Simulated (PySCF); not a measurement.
Gas-phase reaction: C4H8 (1-butene) + H2 → C4H10 (n-butane)

Computed with PySCF and rigid-rotor harmonic-oscillator thermochemistry at 1 bar. 'Table' is the NASA 1993 thermochemical table (part measured, part estimated). † marks an energy on the PBE0/def2-TZVP geometry and frequencies; other levels use their own. MP2 freezes the core. 6-31G* has spherical d functions here. All species are closed-shell singlets. B3LYP is the form with VWN-RPA correlation. MP2 isn't extrapolated to the basis-set limit.

```
level             ΔH°(298 K), kJ
----------------  --------------
table                     -125.2
B3LYP/6-31G*                   ?
B3LYP/def2-TZVP†          -118.9
BLYP/def2-TZVP†           -102.7
HF/6-31G*                      ?
MP2/def2-SVP†             -144.7
PBE/def2-TZVP†                 ?
PBE0/def2-SVP†            -154.4
PBE0/def2-TZVP                 ?
LDA/def2-TZVP†            -157.5
```

Q: What belongs in the gaps?

A: 
- B3LYP/6-31G*, ΔH°(298 K), kJ: -135.6
- HF/6-31G*, ΔH°(298 K), kJ: -144.8
- PBE/def2-TZVP†, ΔH°(298 K), kJ: -127.4
- PBE0/def2-TZVP, ΔH°(298 K), kJ: -141.7
